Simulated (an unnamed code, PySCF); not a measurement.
Gas-phase enthalpy of formation at 298 K, by the atomisation route, of CCCCC=O (SMILES; C5H10O). Structures are relaxed separately at B3LYP-D3(BJ)/def2-TZVP in the unnamed code, one conformer each, not searched for the lowest. Cores are frozen in the correlated levels unless marked. UHF or UKS for open shells. No spin-orbit coupling. No relativistic terms. Basis-set limits of correlation are two-point, X^-3; Hartree-Fock from the larger set. Thermal terms are rigid-rotor harmonic-oscillator values from B3LYP-D3(BJ) frequencies (PySCF) at 298.15 K and 1 atm. 1 Eh = 627.5095 kcal/mol.

| species | count | E, CCSD(T)/CBS(cc-pVTZ,cc-pVQZ) (unnamed code) (Eh) | E, PBE/def2-TZVPD (unnamed code) (Eh) | measured ΔHf at 0 K (kcal/mol) | H(298) - H(0) of the element (kcal/mol) |
|---|---|---|---|---|---|
| CCCCC=O | 1 | -271.43369 | -271.51757 | - | - |
| C atom | 5 | -37.78949 | -37.79605 | 169.98 | 0.25 |
| H atom | 10 | -0.49995 | -0.49962 | 51.63 | 1.01 |
| O atom | 1 | -75.00383 | -75.01069 | 58.99 | 1.04 |

Molecule: zero-point energy 88.47, H(298) - H(0) 5.34 kcal/mol. The route leaves out scalar relativity and anharmonic zero-point terms, the atoms' spin-orbit terms, and in the frozen-core level the core correlation. Atomic data: G2/97 table in ASE.

Measured: -54.6 kcal/mol (CRC Handbook, as tabulated in the package chemicals). This is an older compilation, not checked against later work.

Work out De, D0 and ΔHf at 0 and 298 K at both levels, and their errors against the measured value.


The atoms' values sum to 1425.19 (0 K) and 12.39 (thermal), in kcal/mol.
- CCSD(T)/CBS(cc-pVTZ,cc-pVQZ): De = 1558.05; D0 = 1558.05 - 88.47 = 1469.58; ΔHf(0 K) = 1425.19 - 1469.58 = -44.39; ΔHf(298 K) = -44.39 + 5.34 - 12.39 = -51.44; error +3.2.
- PBE/def2-TZVPD: De = 1587.87; D0 = 1587.87 - 88.47 = 1499.40; ΔHf(0 K) = 1425.19 - 1499.40 = -74.21; ΔHf(298 K) = -74.21 + 5.34 - 12.39 = -81.26; error -26.7.
